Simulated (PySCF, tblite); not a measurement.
# CBrF₃: fragmentation of the cation, part 3 of 4

tblite 0.8.0 and PySCF 2.14.0. Atoms count from 0. The steps go on from the part before.

## (30) Single point (CBrF₂+): LDA/def2-TZVP

Geometry: PBE0-D3(BJ)/def2-SVP.

Job settings and geometry (Å):

```
{"job": {"kind": "sp", "xc": "LDA", "basis": "def2-TZVP", "grid": 2}, "charge": 1, "multiplicity": 1}
C      0.229034     0.216226     0.194382
F     -0.024573     1.325356    -0.314707
F      1.399089    -0.189185     0.050690
Br    -0.996007    -0.725285     1.068966
```

Log:

```text
coarse grid: 23112 points
cycle   1  E = -2806.4226156359  dE =  1.543e-01  |g| = 8.540e-01  |ddm| = 2.070e+00
cycle   2  E = -2805.9623414610  dE =  4.603e-01  |g| = 1.787e+00  |ddm| = 1.360e+00
cycle   3  E = -2806.5246738113  dE = -5.623e-01  |g| = 3.462e-01  |ddm| = 1.033e+00
cycle   4  E = -2806.5385164017  dE = -1.384e-02  |g| = 1.544e-01  |ddm| = 3.522e-01
cycle   5  E = -2806.5442577120  dE = -5.741e-03  |g| = 6.147e-02  |ddm| = 1.550e-01
cycle   6  E = -2806.5449223516  dE = -6.646e-04  |g| = 2.275e-03  |ddm| = 3.516e-02
cycle   7  E = -2806.5449233593  dE = -1.008e-06  |g| = 4.984e-04  |ddm| = 2.054e-03
final grid: 47496 points
cycle   8  E = -2806.5449290213  dE =  4.040e-08  |g| = 5.869e-04  |ddm| = 9.264e-04
cycle   9  E = -2806.5449285204  dE =  5.009e-07  |g| = 1.461e-03  |ddm| = 1.658e-03
cycle  10  E = -2806.5449291150  dE = -5.945e-07  |g| = 1.888e-04  |ddm| = 1.242e-03
cycle  11  E = -2806.5449291214  dE = -6.433e-09  |g| = 3.477e-05  |ddm| = 1.405e-04
converged SCF energy = -2806.5449291214
```

Run time: 5.7 s. Hardware: 1 thread of Arm Neoverse V1, shared host.

## (31) Single point (F radical): LDA/def2-TZVP

Geometry: atom.

Job settings and geometry (Å):

```
{"job": {"kind": "sp", "xc": "LDA", "basis": "def2-TZVP", "grid": 2}, "charge": 0, "multiplicity": 2}
F      0.000000     0.000000     0.000000
```

Log:

```text
coarse grid: 1088 points
cycle   1  E = -99.1042088030  dE = -1.996e-02  |g| = 1.182e-01  |ddm| = 4.784e-01
cycle   2  E = -99.1001710642  dE =  4.038e-03  |g| = 1.875e-01  |ddm| = 7.366e-01
cycle   3  E = -99.1065623860  dE = -6.391e-03  |g| = 6.859e-02  |ddm| = 7.334e-01
cycle   4  E = -99.1070376009  dE = -4.752e-04  |g| = 4.944e-02  |ddm| = 8.577e-03
cycle   5  E = -99.1072109819  dE = -1.734e-04  |g| = 4.044e-02  |ddm| = 4.268e-03
cycle   6  E = -99.1074316753  dE = -2.207e-04  |g| = 2.436e-02  |ddm| = 5.825e-03
cycle   7  E = -99.1075576249  dE = -1.259e-04  |g| = 8.344e-04  |ddm| = 8.430e-03
cycle   8  E = -99.1075577530  dE = -1.282e-07  |g| = 3.359e-04  |ddm| = 1.367e-03
final grid: 11608 points
cycle   9  E = -99.1074065414  dE = -2.892e-07  |g| = 6.242e-04  |ddm| = 2.319e-03
cycle  10  E = -99.1074063783  dE =  1.632e-07  |g| = 1.066e-03  |ddm| = 4.146e-03
cycle  11  E = -99.1074066148  dE = -2.366e-07  |g| = 3.291e-05  |ddm| = 2.743e-03
cycle  12  E = -99.1074066150  dE = -1.662e-10  |g| = 1.388e-05  |ddm| = 7.602e-05
converged SCF energy = -99.1074066150
```

It took 0.15 s on 1 thread of Arm Neoverse V1, shared host.

## (32) Single point (CF₂+ (doublet)): LDA/def2-TZVP

Geometry: PBE0-D3(BJ)/def2-SVP.

Job settings and geometry (Å):

```
{"job": {"kind": "sp", "xc": "LDA", "basis": "def2-TZVP", "grid": 2}, "charge": 1, "multiplicity": 2}
C     -0.430117     0.035987    -0.004983
F     -0.480333    -0.456038     1.101717
F     -0.385511     1.226889    -0.227108
```

Log:

```text
coarse grid: 3264 points
cycle   1  E = -235.7027169731  dE =  1.086e+00  |g| = 4.498e-01  |ddm| = 1.296e+00
cycle   2  E = -235.4058774269  dE =  2.968e-01  |g| = 1.081e+00  |ddm| = 8.463e-01
cycle   3  E = -235.7870399139  dE = -3.812e-01  |g| = 1.456e-01  |ddm| = 4.600e-01
cycle   4  E = -235.7928018913  dE = -5.762e-03  |g| = 1.011e-02  |ddm| = 6.497e-02
cycle   5  E = -235.7928264473  dE = -2.456e-05  |g| = 3.544e-03  |ddm| = 8.308e-03
cycle   6  E = -235.7928304200  dE = -3.973e-06  |g| = 2.178e-03  |ddm| = 2.368e-03
final grid: 34416 points
cycle   7  E = -235.7892821487  dE = -2.357e-05  |g| = 7.023e-03  |ddm| = 9.915e-03
cycle   8  E = -235.7891898422  dE =  9.231e-05  |g| = 1.865e-02  |ddm| = 9.984e-03
cycle   9  E = -235.7892969295  dE = -1.071e-04  |g| = 9.836e-04  |ddm| = 7.378e-03
cycle  10  E = -235.7892970309  dE = -1.014e-07  |g| = 7.785e-04  |ddm| = 6.500e-04
cycle  11  E = -235.7892972155  dE = -1.847e-07  |g| = 2.154e-05  |ddm| = 3.017e-04
cycle  12  E = -235.7892972157  dE = -1.586e-10  |g| = 5.700e-06  |ddm| = 1.610e-05
converged SCF energy = -235.7892972157
```

It took 1.8 s on 1 thread of Arm Neoverse V1, shared host.

## (33) Fragmentation of the cation: LDA/def2-TZVP

This step combines the energies above: geometries from PBE0-D3(BJ)/def2-SVP, zero-point and thermal terms from GFN2-xTB.

Job settings and geometry (Å):

```
{"job": {"kind": "ms", "cap": 8, "geom": {"xc": "PBE0", "basis": "def2-SVP", "d3": "d3bj", "grid": 1}, "level": {"xc": "LDA", "basis": "def2-TZVP"}}, "charge": 0, "multiplicity": 1}
F     -0.569788    -0.611515    -1.079211
C     -0.112055     0.004737    -0.008374
F     -0.595871    -0.587594     1.064391
F     -0.522703     1.256287    -0.026904
Br     1.817660    -0.056209     0.015727
```

Output (the driver's rows laid out field by field):

```text
fragmentation thresholds of the radical cation, LDA/def2-TZVP // PBE0-D3(BJ)/def2-SVP

row 1
  mz                      69
  route                   bond cut
  ion                     formula CF3, charge 1, multiplicity 1, smiles FC(F)=[F+], kept yes, pieces 1, point_group D3h
  lost                    formula Br, charge 0, multiplicity 2, smiles [Br], kept yes, pieces 1

row 2
  mz                      129
  route                   bond cut
  ion                     formula CBrF2, charge 1, multiplicity 1, smiles FC(F)=[Br+], kept yes, pieces 1, point_group C2v
  lost                    formula F, charge 0, multiplicity 2, smiles [F], kept yes, pieces 1
  threshold_ev            14.5252
  electronic_ev           14.5924
  enthalpy                1405.17

row 3
  mz                      50
  route                   bond cut
  ion                     formula CF2, charge 1, multiplicity 2, smiles F[C]=[F+], kept yes, pieces 1, point_group C2v
  lost                    formula Br, charge 0, multiplicity 2, smiles [Br], kept yes, pieces 1; formula F, charge 0, multiplicity 2, smiles [F], kept yes, pieces 1
  from_mz                 69
```

Run time: 6.9 min. Hardware: 1 thread of Arm Neoverse V1, shared host.

Warnings kept with the result: an SCF of a piece did not converge or was refused.

Thresholds above the neutral molecule, for the routes that were computed (an m/z can be reached lower by another route):

| m/z | ion | lost | route | eV |
| --- | --- | --- | --- | --- |
| 129 | FC(F)=[Br+] | [F] | bond cut | 14.53 |

## (34) Single point (CBrF3): r2SCAN-D3(BJ)/def2-TZVP

Geometry: PBE0-D3(BJ)/def2-SVP.

Job settings and geometry (Å):

```
{"job": {"kind": "sp", "xc": "r2SCAN", "basis": "def2-TZVP", "d3": "d3bj", "grid": 3}, "charge": 0, "multiplicity": 1}
F     -0.569788    -0.611515    -1.079211
C     -0.112055     0.004737    -0.008374
F     -0.595871    -0.587594     1.064391
F     -0.522703     1.256287    -0.026904
Br     1.817660    -0.056209     0.015727
```

Log:

```text
coarse grid: 28416 points
cycle   1  E = -2911.6609353685  dE = -2.000e-01  |g| = 9.340e-01  |ddm| = 2.088e+00
cycle   2  E = -2911.3551969960  dE =  3.057e-01  |g| = 1.688e+00  |ddm| = 1.072e+00
cycle   3  E = -2911.7893542024  dE = -4.342e-01  |g| = 1.085e-01  |ddm| = 7.295e-01
cycle   4  E = -2911.7904293424  dE = -1.075e-03  |g| = 4.531e-02  |ddm| = 8.348e-02
cycle   5  E = -2911.7908146191  dE = -3.853e-04  |g| = 1.845e-02  |ddm| = 4.950e-02
cycle   6  E = -2911.7908975660  dE = -8.295e-05  |g| = 1.473e-03  |ddm| = 1.493e-02
cycle   7  E = -2911.7908980285  dE = -4.625e-07  |g| = 2.458e-04  |ddm| = 1.411e-03
final grid: 77328 points
cycle   8  E = -2911.7884191350  dE = -9.514e-07  |g| = 9.442e-04  |ddm| = 2.323e-03
cycle   9  E = -2911.7884190296  dE =  1.054e-07  |g| = 1.159e-03  |ddm| = 1.183e-03
cycle  10  E = -2911.7884192441  dE = -2.145e-07  |g| = 1.944e-04  |ddm| = 8.639e-04
cycle  11  E = -2911.7884192531  dE = -9.048e-09  |g| = 5.477e-05  |ddm| = 1.991e-04
converged SCF energy = -2911.7884192531
```

Wall time 15 s (1 thread of Arm Neoverse V1, shared host).

## (35) Single point (CBrF₃+ (doublet)): r2SCAN-D3(BJ)/def2-TZVP

Geometry: PBE0-D3(BJ)/def2-SVP, that of another charge or spin state.

Job settings and geometry (Å):

```
{"job": {"kind": "sp", "xc": "r2SCAN", "basis": "def2-TZVP", "d3": "d3bj", "grid": 3}, "charge": 1, "multiplicity": 2}
F     -0.569788    -0.611515    -1.079211
C     -0.112055     0.004737    -0.008374
F     -0.595871    -0.587594     1.064391
F     -0.522703     1.256287    -0.026904
Br     1.817660    -0.056209     0.015727
```

Log:

```text
final grid: 77328 points
cycle   1  E = -2910.9307595076  dE =  3.769e-01  |g| = 8.026e-01  |ddm| = 1.130e+00
cycle   2  E = -2909.3094106116  dE =  1.621e+00  |g| = 2.117e+00  |ddm| = 2.081e+00
cycle   3  E = -2911.2222241829  dE = -1.913e+00  |g| = 5.688e-01  |ddm| = 1.418e+00
cycle   4  E = -2911.3027570625  dE = -8.053e-02  |g| = 3.017e-01  |ddm| = 2.726e-01
cycle   5  E = -2911.3464144727  dE = -4.366e-02  |g| = 1.322e-01  |ddm| = 1.876e-01
cycle   6  E = -2911.3553822682  dE = -8.968e-03  |g| = 2.762e-02  |ddm| = 1.109e-01
cycle   7  E = -2911.3555436757  dE = -1.614e-04  |g| = 1.106e-02  |ddm| = 1.821e-02
cycle   8  E = -2911.3555654019  dE = -2.173e-05  |g| = 9.356e-03  |ddm| = 1.038e-02
cycle   9  E = -2911.3555931254  dE = -2.772e-05  |g| = 9.997e-04  |ddm| = 5.538e-03
cycle  10  E = -2911.3555934299  dE = -3.045e-07  |g| = 5.952e-04  |ddm| = 9.434e-04
cycle  11  E = -2911.3555935450  dE = -1.151e-07  |g| = 3.377e-04  |ddm| = 5.315e-04
cycle  12  E = -2911.3555935852  dE = -4.022e-08  |g| = 8.801e-05  |ddm| = 3.203e-04
cycle  13  E = -2911.3555935936  dE = -8.322e-09  |g| = 3.875e-05  |ddm| = 2.432e-04
converged SCF energy = -2911.3555935936
```

It took 32 s on 1 thread of Arm Neoverse V1, shared host.

## (36) Single point (CBrF₃): r2SCAN-D3(BJ)/def2-TZVP

Geometry: PBE0-D3(BJ)/def2-SVP, that of another charge or spin state.

Job settings and geometry (Å):

```
{"job": {"kind": "sp", "xc": "r2SCAN", "basis": "def2-TZVP", "d3": "d3bj", "grid": 3}, "charge": 0, "multiplicity": 1}
F     -0.542860    -0.651867    -1.072731
C     -0.319359    -0.009539    -0.010328
F     -0.574797    -0.611377     1.068508
F     -0.568109     1.229497    -0.038215
Br     2.022477     0.048993     0.018190
```

Log:

```text
coarse grid: 28416 points
cycle   1  E = -2911.5961777826  dE = -1.040e-01  |g| = 9.163e-01  |ddm| = 2.094e+00
cycle   2  E = -2910.9806459887  dE =  6.155e-01  |g| = 1.888e+00  |ddm| = 1.758e+00
cycle   3  E = -2911.7308729756  dE = -7.502e-01  |g| = 3.426e-01  |ddm| = 1.478e+00
cycle   4  E = -2911.7489445749  dE = -1.807e-02  |g| = 1.555e-01  |ddm| = 4.247e-01
cycle   5  E = -2911.7557755482  dE = -6.831e-03  |g| = 2.092e-02  |ddm| = 1.731e-01
cycle   6  E = -2911.7558821320  dE = -1.066e-04  |g| = 3.949e-03  |ddm| = 2.411e-02
cycle   7  E = -2911.7558863116  dE = -4.180e-06  |g| = 1.063e-03  |ddm| = 3.351e-03
final grid: 77328 points
cycle   8  E = -2911.7533633889  dE = -5.874e-07  |g| = 1.684e-03  |ddm| = 2.848e-03
cycle   9  E = -2911.7533615125  dE =  1.876e-06  |g| = 3.296e-03  |ddm| = 3.607e-03
cycle  10  E = -2911.7533639283  dE = -2.416e-06  |g| = 4.609e-04  |ddm| = 2.748e-03
cycle  11  E = -2911.7533639699  dE = -4.160e-08  |g| = 1.766e-04  |ddm| = 5.200e-04
cycle  12  E = -2911.7533639774  dE = -7.507e-09  |g| = 3.462e-05  |ddm| = 1.795e-04
converged SCF energy = -2911.7533639774
```

Run time: 16 s. Hardware: 1 thread of Arm Neoverse V1, shared host.

## (37) Single point (CBrF3+ (doublet), FC(F)=[F+].[Br]): r2SCAN-D3(BJ)/def2-TZVP

Geometry: PBE0-D3(BJ)/def2-SVP.

Job settings and geometry (Å):

```
{"job": {"kind": "sp", "xc": "r2SCAN", "basis": "def2-TZVP", "d3": "d3bj", "grid": 3}, "charge": 1, "multiplicity": 2}
F     -0.542860    -0.651867    -1.072731
C     -0.319359    -0.009539    -0.010328
F     -0.574797    -0.611377     1.068508
F     -0.568109     1.229497    -0.038215
Br     2.022477     0.048993     0.018190
```

Log:

```text
final grid: 77328 points
cycle   1  E = -2911.2897404332  dE =  2.620e-02  |g| = 3.964e-01  |ddm| = 7.894e-01
cycle   2  E = -2911.0469225669  dE =  2.428e-01  |g| = 7.967e-01  |ddm| = 1.098e+00
cycle   3  E = -2911.3658055128  dE = -3.189e-01  |g| = 1.179e-01  |ddm| = 7.640e-01
cycle   4  E = -2911.3701438836  dE = -4.338e-03  |g| = 5.505e-02  |ddm| = 1.036e-01
cycle   5  E = -2911.3714365663  dE = -1.293e-03  |g| = 1.810e-02  |ddm| = 4.165e-02
cycle   6  E = -2911.3715181851  dE = -8.162e-05  |g| = 2.173e-03  |ddm| = 8.237e-03
cycle   7  E = -2911.3715208055  dE = -2.620e-06  |g| = 8.923e-04  |ddm| = 2.710e-03
cycle   8  E = -2911.3715211900  dE = -3.845e-07  |g| = 7.607e-04  |ddm| = 1.095e-03
cycle   9  E = -2911.3715214083  dE = -2.183e-07  |g| = 2.089e-04  |ddm| = 5.733e-04
cycle  10  E = -2911.3715214434  dE = -3.505e-08  |g| = 6.390e-05  |ddm| = 3.264e-04
cycle  11  E = -2911.3715214482  dE = -4.873e-09  |g| = 1.830e-05  |ddm| = 1.408e-04
converged SCF energy = -2911.3715214482
```

It took 27 s on 1 thread of Arm Neoverse V1, shared host.

## (38) Single point (CF3+): r2SCAN-D3(BJ)/def2-TZVP

Geometry: PBE0-D3(BJ)/def2-SVP.

Job settings and geometry (Å):

```
{"job": {"kind": "sp", "xc": "r2SCAN", "basis": "def2-TZVP", "d3": "d3bj", "grid": 3}, "charge": 1, "multiplicity": 1}
F     -0.461020    -0.740462    -0.990511
C     -0.445203     0.017907    -0.024359
F     -0.470811    -0.439330     1.114995
F     -0.402909     1.233337    -0.195903
```

Log:

```text
coarse grid: 21080 points
cycle   1  E = -337.1201796246  dE =  1.403e+00  |g| = 8.529e-01  |ddm| = 1.938e+00
cycle   2  E = -336.8836824103  dE =  2.365e-01  |g| = 1.555e+00  |ddm| = 1.102e+00
cycle   3  E = -337.2487465520  dE = -3.651e-01  |g| = 1.033e-01  |ddm| = 6.340e-01
cycle   4  E = -337.2500924075  dE = -1.346e-03  |g| = 1.685e-02  |ddm| = 4.720e-02
cycle   5  E = -337.2501275398  dE = -3.513e-05  |g| = 1.956e-03  |ddm| = 8.593e-03
cycle   6  E = -337.2501280988  dE = -5.590e-07  |g| = 4.947e-04  |ddm| = 9.196e-04
final grid: 56904 points
cycle   7  E = -337.2492304384  dE = -6.903e-07  |g| = 1.315e-03  |ddm| = 1.786e-03
cycle   8  E = -337.2492297914  dE =  6.470e-07  |g| = 2.446e-03  |ddm| = 1.479e-03
cycle   9  E = -337.2492306750  dE = -8.837e-07  |g| = 1.654e-04  |ddm| = 1.008e-03
cycle  10  E = -337.2492306773  dE = -2.207e-09  |g| = 1.054e-04  |ddm| = 1.017e-04
cycle  11  E = -337.2492306789  dE = -1.606e-09  |g| = 9.788e-06  |ddm| = 4.341e-05
converged SCF energy = -337.2492306789
```

It took 5.9 s on 1 thread of Arm Neoverse V1, shared host.

## (39) Single point (CBrF₂+): r2SCAN-D3(BJ)/def2-TZVP

Geometry: PBE0-D3(BJ)/def2-SVP.

Job settings and geometry (Å):

```
{"job": {"kind": "sp", "xc": "r2SCAN", "basis": "def2-TZVP", "d3": "d3bj", "grid": 3}, "charge": 1, "multiplicity": 1}
C      0.229034     0.216226     0.194382
F     -0.024573     1.325356    -0.314707
F      1.399089    -0.189185     0.050690
Br    -0.996007    -0.725285     1.068966
```

Log:

```text
coarse grid: 23112 points
cycle   1  E = -2811.4415436882  dE =  1.868e-01  |g| = 8.172e-01  |ddm| = 2.017e+00
cycle   2  E = -2811.1053389467  dE =  3.362e-01  |g| = 1.592e+00  |ddm| = 1.253e+00
cycle   3  E = -2811.5557955909  dE = -4.505e-01  |g| = 2.285e-01  |ddm| = 8.698e-01
cycle   4  E = -2811.5619252720  dE = -6.130e-03  |g| = 9.199e-02  |ddm| = 2.213e-01
cycle   5  E = -2811.5637250189  dE = -1.800e-03  |g| = 4.280e-02  |ddm| = 9.929e-02
cycle   6  E = -2811.5640953611  dE = -3.703e-04  |g| = 2.781e-03  |ddm| = 2.959e-02
cycle   7  E = -2811.5640974372  dE = -2.076e-06  |g| = 7.273e-04  |ddm| = 3.300e-03
final grid: 63072 points
cycle   8  E = -2811.5620173622  dE =  3.609e-07  |g| = 2.328e-03  |ddm| = 3.222e-03
cycle   9  E = -2811.5620117664  dE =  5.596e-06  |g| = 5.207e-03  |ddm| = 5.870e-03
cycle  10  E = -2811.5620186277  dE = -6.861e-06  |g| = 3.050e-04  |ddm| = 4.260e-03
cycle  11  E = -2811.5620186424  dE = -1.462e-08  |g| = 1.550e-04  |ddm| = 2.507e-04
cycle  12  E = -2811.5620186466  dE = -4.271e-09  |g| = 1.606e-05  |ddm| = 7.581e-05
converged SCF energy = -2811.5620186466
```

Run time: 9.8 s. Hardware: 1 thread of Arm Neoverse V1, shared host.

## (40) Single point (CF2+ (doublet)): r2SCAN-D3(BJ)/def2-TZVP

Geometry: PBE0-D3(BJ)/def2-SVP.

Job settings and geometry (Å):

```
{"job": {"kind": "sp", "xc": "r2SCAN", "basis": "def2-TZVP", "d3": "d3bj", "grid": 3}, "charge": 1, "multiplicity": 2}
C     -0.430117     0.035987    -0.004983
F     -0.480333    -0.456038     1.101717
F     -0.385511     1.226889    -0.227108
```

Log:

```text
coarse grid: 15784 points
cycle   1  E = -237.2068234333  dE =  1.089e+00  |g| = 4.592e-01  |ddm| = 1.257e+00
cycle   2  E = -237.0280863554  dE =  1.787e-01  |g| = 9.028e-01  |ddm| = 7.709e-01
cycle   3  E = -237.2949293624  dE = -2.668e-01  |g| = 1.275e-01  |ddm| = 3.952e-01
cycle   4  E = -237.2991432138  dE = -4.214e-03  |g| = 1.369e-02  |ddm| = 4.821e-02
cycle   5  E = -237.2992518669  dE = -1.087e-04  |g| = 2.436e-03  |ddm| = 1.753e-02
cycle   6  E = -237.2992568063  dE = -4.939e-06  |g| = 9.713e-04  |ddm| = 3.090e-03
final grid: 42648 points
cycle   7  E = -237.2985655353  dE = -3.863e-07  |g| = 1.416e-03  |ddm| = 1.560e-03
cycle   8  E = -237.2985630039  dE =  2.531e-06  |g| = 3.178e-03  |ddm| = 1.843e-03
cycle   9  E = -237.2985661660  dE = -3.162e-06  |g| = 1.209e-04  |ddm| = 1.283e-03
cycle  10  E = -237.2985661677  dE = -1.750e-09  |g| = 1.100e-04  |ddm| = 9.127e-05
cycle  11  E = -237.2985661715  dE = -3.791e-09  |g| = 1.964e-05  |ddm| = 4.820e-05
converged SCF energy = -237.2985661715
```

Run time: 4.7 s. Hardware: 1 thread of Arm Neoverse V1, shared host.

## (41) Fragmentation of the cation: r2SCAN-D3(BJ)/def2-TZVP

This step combines the energies above: geometries from PBE0-D3(BJ)/def2-SVP, zero-point and thermal terms from GFN2-xTB.

Job settings and geometry (Å):

```
{"job": {"kind": "ms", "cap": 8, "geom": {"xc": "PBE0", "basis": "def2-SVP", "d3": "d3bj", "grid": 1}, "level": {"xc": "r2SCAN", "basis": "def2-TZVP", "d3": "d3bj", "grid": 3}}, "charge": 0, "multiplicity": 1}
F     -0.569788    -0.611515    -1.079211
C     -0.112055     0.004737    -0.008374
F     -0.595871    -0.587594     1.064391
F     -0.522703     1.256287    -0.026904
Br     1.817660    -0.056209     0.015727
```

Output (the driver's rows laid out field by field):

```text
fragmentation thresholds of the radical cation, r2SCAN-D3(BJ)/def2-TZVP // PBE0-D3(BJ)/def2-SVP

row 1
  mz                      69
  route                   bond cut
  ion                     formula CF3, charge 1, multiplicity 1, smiles FC(F)=[F+], kept yes, pieces 1, point_group D3h
  lost                    formula Br, charge 0, multiplicity 2, smiles [Br], kept yes, pieces 1
  threshold_ev            12.16
  electronic_ev           12.1557
  enthalpy                1175.78

row 2
  mz                      129
  route                   bond cut
  ion                     formula CBrF2, charge 1, multiplicity 1, smiles FC(F)=[Br+], kept yes, pieces 1, point_group C2v
  lost                    formula F, charge 0, multiplicity 2, smiles [F], kept yes, pieces 1
  threshold_ev            13.5046
  electronic_ev           13.5718
  enthalpy                1306.71

row 3
  mz                      50
  route                   bond cut
  ion                     formula CF2, charge 1, multiplicity 2, smiles F[C]=[F+], kept yes, pieces 1, point_group C2v
  lost                    formula Br, charge 0, multiplicity 2, smiles [Br], kept yes, pieces 1; formula F, charge 0, multiplicity 2, smiles [F], kept yes, pieces 1
  from_mz                 69
  threshold_ev            18.0953
  electronic_ev           18.2244
  enthalpy                1753.51
```

Wall time 1.9 min (1 thread of Arm Neoverse V1, shared host).

Some single points behind these values are not shown above.

From this job:

| quantity | value |
| --- | --- |
| vertical ionisation | 11.78 eV |
| adiabatic ionisation | 11.36 eV |

Thresholds above the neutral molecule, for the routes that were computed (an m/z can be reached lower by another route):

| m/z | ion | lost | route | eV |
| --- | --- | --- | --- | --- |
| 69 | FC(F)=[F+] | [Br] | bond cut | 12.16 |
| 129 | FC(F)=[Br+] | [F] | bond cut | 13.50 |
| 50 | F[C]=[F+] | [Br] + [F] | bond cut | 18.10 |

## (42) Single point (CBrF₃): PBE0-D3(BJ)/pcseg-1

Geometry: PBE0-D3(BJ)/def2-SVP.

Job settings and geometry (Å):

```
{"job": {"kind": "sp", "xc": "PBE0", "basis": "pcseg-1", "d3": "d3bj", "grid": 2}, "charge": 0, "multiplicity": 1}
F     -0.569788    -0.611515    -1.079211
C     -0.112055     0.004737    -0.008374
F     -0.595871    -0.587594     1.064391
F     -0.522703     1.256287    -0.026904
Br     1.817660    -0.056209     0.015727
```

Log:

```text
coarse grid: 28416 points
cycle   1  E = -2910.6525347712  dE = -2.224e-01  |g| = 8.586e-01  |ddm| = 2.290e+00
cycle   2  E = -2910.4573081720  dE =  1.952e-01  |g| = 1.380e+00  |ddm| = 1.378e+00
cycle   3  E = -2910.7968289208  dE = -3.395e-01  |g| = 2.730e-02  |ddm| = 8.630e-01
cycle   4  E = -2910.7969542960  dE = -1.254e-04  |g| = 1.407e-02  |ddm| = 4.565e-02
cycle   5  E = -2910.7970108281  dE = -5.653e-05  |g| = 5.299e-03  |ddm| = 2.293e-02
cycle   6  E = -2910.7970169156  dE = -6.088e-06  |g| = 4.449e-04  |ddm| = 5.224e-03
final grid: 59096 points
cycle   7  E = -2910.7969681244  dE = -1.772e-08  |g| = 3.638e-04  |ddm| = 5.683e-04
cycle   8  E = -2910.7969681126  dE =  1.180e-08  |g| = 4.623e-04  |ddm| = 4.736e-04
cycle   9  E = -2910.7969681453  dE = -3.269e-08  |g| = 3.798e-05  |ddm| = 2.621e-04
cycle  10  E = -2910.7969681456  dE = -3.151e-10  |g| = 6.821e-06  |ddm| = 3.116e-05
converged SCF energy = -2910.7969681456
```

Wall time 2 s (1 thread of Arm Neoverse V1, shared host).

## (43) Single point (CBrF₃+ (doublet)): PBE0-D3(BJ)/pcseg-1

Geometry: PBE0-D3(BJ)/def2-SVP, that of another charge or spin state.

Job settings and geometry (Å):

```
{"job": {"kind": "sp", "xc": "PBE0", "basis": "pcseg-1", "d3": "d3bj", "grid": 2}, "charge": 1, "multiplicity": 2}
F     -0.569788    -0.611515    -1.079211
C     -0.112055     0.004737    -0.008374
F     -0.595871    -0.587594     1.064391
F     -0.522703     1.256287    -0.026904
Br     1.817660    -0.056209     0.015727
```

Log:

```text
final grid: 59096 points
cycle   1  E = -2910.3155608491  dE = -3.366e-03  |g| = 2.571e-01  |ddm| = 8.128e-01
cycle   2  E = -2910.3018543504  dE =  1.371e-02  |g| = 3.457e-01  |ddm| = 7.508e-01
cycle   3  E = -2910.3528003084  dE = -5.095e-02  |g| = 3.675e-02  |ddm| = 3.461e-01
cycle   4  E = -2910.3534414561  dE = -6.411e-04  |g| = 1.538e-02  |ddm| = 5.711e-02
cycle   5  E = -2910.3535270252  dE = -8.557e-05  |g| = 6.043e-03  |ddm| = 1.432e-02
cycle   6  E = -2910.3535514241  dE = -2.440e-05  |g| = 1.313e-03  |ddm| = 8.897e-03
cycle   7  E = -2910.3535533266  dE = -1.902e-06  |g| = 9.762e-04  |ddm| = 3.406e-03
cycle   8  E = -2910.3535538060  dE = -4.794e-07  |g| = 2.294e-04  |ddm| = 1.212e-03
cycle   9  E = -2910.3535538581  dE = -5.208e-08  |g| = 4.009e-05  |ddm| = 5.861e-04
cycle  10  E = -2910.3535538608  dE = -2.704e-09  |g| = 2.556e-05  |ddm| = 1.250e-04
converged SCF energy = -2910.3535538608
```

Run time: 3.8 s. Hardware: 1 thread of Arm Neoverse V1, shared host.

(Continued in part 4 of 4.)
